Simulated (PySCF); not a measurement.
These 10 structures share the formula C3H4FN. Computed with PBE0-D3(BJ)/def2-SVP geometry optimisation, gas phase in PySCF. One conformer each; no zero-point energy, no entropy. No frequencies were run at this level. Point groups hold within 0.08 Å.

Question: Order them by energy at this level, lowest first, and give relative energies in kcal/mol.
A. `C[C@@H](F)C#N`
B. `[CH2:1]=[N:2]/[CH:3]=[CH:4]\[F:5]` with C1–N2–C3–C4 180°
C. `[H]/[N:1]=[CH:2]/[CH:3]=[CH:4]\[F:5]` with N1–C2–C3–C4 -179°
D. `[H]/[N:1]=[CH:2]\[CH:3]=[CH:4]\[F:5]` with N1–C2–C3–C4 180°
E. `[CH2:1]=[N:2]/[CH:3]=[CH:4]/[F:5]` with C1–N2–C3–C4 180°
F. `[CH2:1]=[N:2][C:3](=[CH2:4])[F:5]` with C1–N2–C3–C4 179°
G. `[F:1][CH2:2][C:3]1=[N:4][CH2:5]1` with F1–C2–C3–N4 164°
H. `[F:1][CH2:2][C@H:3]1[CH:4]=[N:5]1` with F1–C2–C3–C4 80°
I. `[H]/[N:5]=[CH:4]\[C:2](=[CH2:1])[F:3]` with C1–C2–C4–N5 0°
J. `[N:1]#[C:2][CH2:3][CH2:4][F:5]` with C2–C3–C4–F5 180°

Answer: J (0.0), A (1.9), C (13.1), D (14.2), F (14.5), I (15.9), E (20.3), B (21.9), G (37.5), H (39.0).

As drawn, the lowest has a C≡N group, which the highest lacks; the highest has a three-membered ring and a C=N bond, which the lowest lacks. Neighbours under 2.5 kcal/mol apart (N#CCCF and C[C@@H](F)C#N; [H]/N=C/C=C\F and [H]/N=C\C=C\F; [H]/N=C\C=C\F and C=NC(=C)F; C=NC(=C)F and [H]/N=C\C(=C)F; others) can change places with a better method, another conformer or zero-point energy. [H]/N=C/C=C\F and [H]/N=C\C=C\F are stereoisomers, 1.1 kcal/mol apart in the conformers taken. C=N/C=C/F and C=N/C=C\F are stereoisomers, 1.6 kcal/mol apart in the conformers taken.

```json
{"SMILES": "N#CCCF", "E (Eh)": "-270.79508", "E rel (kcal/mol)": "0.0", "dipole (D)": "2.09", "point group": "Cs", "A, B, C (MHz)": "27902, 2283, 2168"}
{"SMILES": "C[C@@H](F)C#N", "E (Eh)": "-270.79209", "E rel (kcal/mol)": "1.9", "dipole (D)": "3.49", "point group": "C1", "A, B, C (MHz)": "8875, 4009, 2983"}
{"SMILES": "[H]/N=C/C=C\\F", "E (Eh)": "-270.77421", "E rel (kcal/mol)": "13.1", "dipole (D)": "1.18", "point group": "Cs", "A, B, C (MHz)": "18266, 2802, 2430"}
{"SMILES": "[H]/N=C\\C=C\\F", "E (Eh)": "-270.77243", "E rel (kcal/mol)": "14.2", "dipole (D)": "1.61", "point group": "Cs", "A, B, C (MHz)": "37406, 2190, 2069"}
{"SMILES": "C=NC(=C)F", "E (Eh)": "-270.77204", "E rel (kcal/mol)": "14.5", "dipole (D)": "0.58", "point group": "Cs", "A, B, C (MHz)": "10352, 4719, 3241"}
{"SMILES": "[H]/N=C\\C(=C)F", "E (Eh)": "-270.76972", "E rel (kcal/mol)": "15.9", "dipole (D)": "1.91", "point group": "Cs", "A, B, C (MHz)": "9921, 4134, 2918"}
{"SMILES": "C=N/C=C/F", "E (Eh)": "-270.76273", "E rel (kcal/mol)": "20.3", "dipole (D)": "1.21", "point group": "Cs", "A, B, C (MHz)": "39376, 2321, 2192"}
{"SMILES": "C=N/C=C\\F", "E (Eh)": "-270.76025", "E rel (kcal/mol)": "21.9", "dipole (D)": "2.48", "point group": "Cs", "A, B, C (MHz)": "19492, 2917, 2537"}
{"SMILES": "FCC1=NC1", "E (Eh)": "-270.73526", "E rel (kcal/mol)": "37.5", "dipole (D)": "1.19", "point group": "C1", "A, B, C (MHz)": "14960, 3363, 2870"}
{"SMILES": "FC[C@H]1C=N1", "E (Eh)": "-270.73294", "E rel (kcal/mol)": "39.0", "dipole (D)": "0.88", "point group": "C1", "A, B, C (MHz)": "16105, 3348, 3059"}
```

Q: How do the relative energies change in single points at PBE0/pcSseg-1 (no added dispersion term) on the same geometries?

A: 
```
        SMILES  PBE0-D3(BJ)/def2-SVP (kcal/mol)  PBE0/pcSseg-1 (kcal/mol)  shift
        N#CCCF                              0.0                       0.0    0.0
 C[C@@H](F)C#N                              1.9                       1.9    0.0
 [H]/N=C/C=C\F                             13.1                      14.6   +1.5
 [H]/N=C\C=C\F                             14.2                      15.8   +1.6
     C=NC(=C)F                             14.5                      16.5   +2.0
[H]/N=C\C(=C)F                             15.9                      17.7   +1.8
     C=N/C=C/F                             20.3                      22.1   +1.8
     C=N/C=C\F                             21.9                      23.9   +2.0
      FCC1=NC1                             37.5                      39.3   +1.8
  FC[C@H]1C=N1                             39.0                      40.2   +1.2
```

Each column counts from its own lowest isomer. The order is unchanged; the largest shift is 2.0 kcal/mol.

Wall-clock times with 9 atoms in the input: PBE0/pcSseg-1 NMR shielding (10 runs), 4.7 to 8.3 s each; PBE0-D3(BJ)/def2-SVP geometry optimisation (10 runs), 7.3 to 27 s each. They ran on one thread of Arm Neoverse V2 (where recorded). The times give a sense of scale, and aren't a controlled comparison. Some hosts were shared, so the times are rough.
